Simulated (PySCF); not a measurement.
Isomers of C3H6O. All species are isolated molecules in the gas phase. One relaxed conformer stands for each flexible species; it need not be the lowest. Strings in code marks are SMILES.

The HOMO–LUMO gap from two functionals at the same geometries (B3LYP-D3(BJ)/def2-TZVP), both in PySCF: PBE-D3(BJ)/def2-TZVP and B3LYP-D3(BJ)/def2-TZVP. B3LYP has the VWN-RPA correlation part, as in Gaussian. 

| species | PBE-D3(BJ)/def2-TZVP (eV) | B3LYP-D3(BJ)/def2-TZVP (eV) |
|---|---|---|
| `CC(=O)C` | 4.07 | 6.36 |
| `C1COC1` | 6.11 | 7.95 |
| `C/C=C/O` (C–C–O–H torsion 180°) | 5.13 | 6.70 |
| `C/C=C\O` (C–C–O–H torsion 0°) | 5.19 | 6.71 |
| `C=COC` (C–C–O–C torsion 0°) | 5.37 | 7.12 |
| `OC1CC1` (H–O–C–C torsion 37°) | 5.94 | 7.70 |
| `C[C@@H]1CO1` | 6.88 | 8.73 |

Over these rows, drawn at random from the members with no instability flagged (it was tested for open shells, ions and some series alone), PBE minus B3LYP-D3(BJ): mean -1.80 eV, from -2.29 eV to -1.52 eV.
